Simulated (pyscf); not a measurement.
H₂N–W(F)(F)(F)(F)–Cl (SMILES [NH2][W]([F])([F])([F])([F])[Cl]) → HN=W(F)(F)(F)–F (SMILES [NH]=[W]([F])([F])([F])[F]) + HCl (SMILES Cl) (elimination; singlet surface; H–N, Cl–W broken, Cl–H formed). PySCF, gas phase, ωB97X-D3(BJ)/def2-SVP geometries. Energies in kcal/mol from the reactant's lowest minimum found.

```
level                   barrier  reaction energy
----------------------  -------  ---------------
ωB97X-D3(BJ)/def2-TZVP     44.4            +19.1
PBE/def2-TZVP              38.5            +17.7
B3LYP-D3(BJ)/def2-TZVP     42.2            +16.8
PBE0-D3(BJ)/def2-TZVP      41.2            +17.7
M06-2X/def2-TZVP           40.9            +12.6
ωB97M-D3(BJ)/def2-TZVP     42.1            +13.1
```

The functionals in the table span 5.9 kcal/mol in this barrier, from PBE to ωB97X-D3(BJ). On the reactant side the descent ends in the cis isomer (Cl beside NH₂), 1.3 kcal/mol over the lowest minimum found, which is the trans isomer (Cl opposite NH₂), and 43.1 kcal/mol under the saddle at ωB97X-D3(BJ). One saddle was located; it need not be the lowest between these sides. Elements past Kr carry the def2 core potentials, without spin-orbit coupling.
